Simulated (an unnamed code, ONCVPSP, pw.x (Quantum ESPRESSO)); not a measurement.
pw.x on fcc Pa: one setting changed

Potential: optimised norm-conserving Vanderbilt (ONCV), ONCVPSP 4.0.1.1 (patched build), PBEsol; core [Xe] 4f14 5d10, reference 5f2 6s2 6p6 6d1 7s2; waves: 6s+7s: rc 2.84 bohr, ncon 4, nbas 8, qcut 4.7 1/bohr, 2 projectors; 6p: rc 2.68 bohr, ncon 3, nbas 8, qcut 5 1/bohr, 2 projectors, debl 0.4 Ha; 6d: rc 3.70 bohr, ncon 3, nbas 8, qcut 5.4 1/bohr, 3 projectors, debl 3.1 Ha; 5f: rc 2.14 bohr, ncon 5, nbas 10, qcut 8.1 1/bohr, 2 projectors, debl 0.5 Ha; local part: polynomial inside 2.14 bohr (lpopt 5, dvloc0 -1 Ha); core correction: Teter function, fcfact 3.5, rcfact 1.45. In the p channel the program set the typed energies aside and used -0.824, 0.250 Ha.

The reference run (k-mesh 12³, cutoffs 70/280 Ry, Fermi–Dirac 0.01 Ry, mixing_beta 0.4, conv_thr 1e-9, no spin) gives -3.88 GPa at 25.207 Å³/atom, where all-electron LAPW gives -4.48 GPa. This run, with its own iteration cap, changes smearing to gauss.

```
&control
  calculation='scf', prefix='x', pseudo_dir='./', outdir='./tmp', tstress=.true., disk_io='none'
/
&system
  ibrav=0, nat=1, ntyp=1, ecutwfc=70, ecutrho=280, nbnd=14,
  occupations='smearing', smearing='gauss', degauss=0.01
/
&electrons
  conv_thr=1e-09, mixing_beta=0.4, electron_maxstep=50
/
ATOMIC_SPECIES
Pa 1.0 Pa.UPF
CELL_PARAMETERS angstrom
  0.00000000 2.32718221 2.32718221
  2.32718221 0.00000000 2.32718221
  2.32718221 2.32718221 0.00000000
ATOMIC_POSITIONS crystal
Pa 0.0000 0.0000 0.0000
K_POINTS automatic
12 12 12 0 0 0
```

```bash
pw.x < Pa.scf.in > Pa.scf.out
```

Task: How does the run end?

Result: It converges in 10 iterations; the free energy moves by +41.6 meV/atom and the pressure by -0.25 GPa. Gaussian smearing of the same width is narrower in effect than Fermi–Dirac, so its quadratic term in F is smaller.

```
Message from routine setup:
     using ibrav=0 with symmetry is DISCOURAGED, use correct ibrav instead
     lattice parameter (alat)  =       6.2193  a.u.
     unit-cell volume          =     170.1053 (a.u.)^3
     number of electrons       =        13.00
     number of Kohn-Sham states=           14
     kinetic-energy cutoff     =      70.0000  Ry
     charge density cutoff     =     280.0000  Ry
     scf convergence threshold =      1.0E-09
     Exchange-correlation= PBESOL
     number of k points=    72  Gaussian smearing, width (Ry)=  0.0100
     iteration #  1     ecut=    70.00 Ry     beta= 0.40
     total energy              =     -95.46246415 Ry
     estimated scf accuracy    <       0.41569599 Ry
     iteration #  2     ecut=    70.00 Ry     beta= 0.40
     total energy              =     -95.52909590 Ry
     estimated scf accuracy    <       0.00367928 Ry
     iteration #  3     ecut=    70.00 Ry     beta= 0.40
     total energy              =     -95.53074534 Ry
     estimated scf accuracy    <       0.00102577 Ry
     iteration #  4     ecut=    70.00 Ry     beta= 0.40
     total energy              =     -95.53068124 Ry
     estimated scf accuracy    <       0.00216306 Ry
     iteration #  5     ecut=    70.00 Ry     beta= 0.40
     total energy              =     -95.53114111 Ry
     estimated scf accuracy    <       0.00000619 Ry
     iteration #  6     ecut=    70.00 Ry     beta= 0.40
     total energy              =     -95.53113279 Ry
     estimated scf accuracy    <       0.00005459 Ry
     iteration #  7     ecut=    70.00 Ry     beta= 0.40
     total energy              =     -95.53114306 Ry
     estimated scf accuracy    <       0.00000002 Ry
     iteration #  8     ecut=    70.00 Ry     beta= 0.40
     total energy              =     -95.53114306 Ry
     estimated scf accuracy    <       0.00000002 Ry
     iteration #  9     ecut=    70.00 Ry     beta= 0.40
     total energy              =     -95.53114307 Ry
     estimated scf accuracy    <          8.9E-09 Ry
     iteration # 10     ecut=    70.00 Ry     beta= 0.40
     the Fermi energy is    20.0042 ev
!    total energy              =     -95.53114307 Ry
     estimated scf accuracy    <          1.2E-11 Ry
     smearing contrib. (-TS)   =      -0.00091905 Ry
     The total energy is F=E-TS. E is the sum of the following terms:
     one-electron contribution =       6.37742010 Ry
     hartree contribution      =       7.00568950 Ry
     xc contribution           =     -20.81783277 Ry
     ewald contribution        =     -88.09550084 Ry
     convergence has been achieved in  10 iterations
          total   stress  (Ry/bohr**3)                   (kbar)     P=      -41.37
     Message from routine punch:
     Nothing written, as per user request (disk_io='none')
```

The run took about 16 s on one core of a shared host (Intel(R) Xeon(R) 6975P-C, 192 threads, 378 GiB, load 55).

The version of Quantum ESPRESSO was 7.5.
